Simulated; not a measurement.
Input:

Input:
```yaml
crystal:
  periodic: [false, false, false]
  atoms:
    - {symbol: F, position_ang: [-0.00000000, -0.00000000, -1.00770435]}
    - {symbol: Cl, position_ang: [0.00000000, 0.00000000, 0.53349054]}
basis:
  gaussian:
    orbitals: STO-3G
total_charge: 1
magnetization: {spin_polarized: true, initial_magnetization: 1}
correlation: {method: fci, electrons: outside_noble_gas}
```

Predict the final energy.

-552.18855 Eh (FCI/STO-3G). The basis has 14 functions.
